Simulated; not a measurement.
The input, for the program:

```yaml
crystal:
  periodic: [false, false, false]
  atoms:
    - {symbol: Be, position_ang: [-0.619117, 0.000000, 1.724077]}
    - {symbol: Na, position_ang: [0.250350, 0.000000, -0.808214]}
    - {symbol: H, position_ang: [-0.174511, 0.000000, 3.018975]}
basis:
  gaussian: {orbitals: STO-3G}
correlation: {method: fic_nevpt4_sd, electrons: all, active_space: {window: {electrons: 6, orbitals: 5}}}
accuracy: high
```

```sh
$ dft run in.yaml --threads 1 --pin off --events-out ev --progress --plain --max-ram 2393MiB
```

The program prints:

```
239 factors; integrals over basis functions are off by at most 4.8e-9 eV
mean field evaluation 1: about -4755.3817 eV, gradient 1.4e1 eV
mean field evaluation 2: about -4755.3789 eV, gradient 1.4e1 eV
mean field evaluation 4: about -4756.3008 eV, gradient 1.1e0 eV
mean field evaluation 8: about -4756.3142 eV, gradient 3.4e-4 eV
mean field -4756.31424261 eV, -174.7913244703 hartree, gradient 8.8e-8 eV, S^2 0.000000; 0 other end points of the search recorded, 0 dependent functions left out; unrestricted orbitals would lower it
reference -4756.31424261 eV, -174.7913244703 hartree; 8, 8 occupied and 7, 7 virtual orbitals, 239 factors
state -4756.88962923 eV, -174.8124695388 hartree
state -4756.88962923 eV, -174.8124695388 hartree; corrected -4758.45549322 eV, -174.8700139787 hartree
WARN: 1 active orbitals are nearly empty or full. The corrections depend on them more than the energy does, and are more stable in an active space without them
Total energy: -4758.45549322 eV, -174.8700139787 hartree
```

Ran on 1 thread of Intel Xeon, shared host: 0.84 s wall, 0.25 GiB peak host memory.
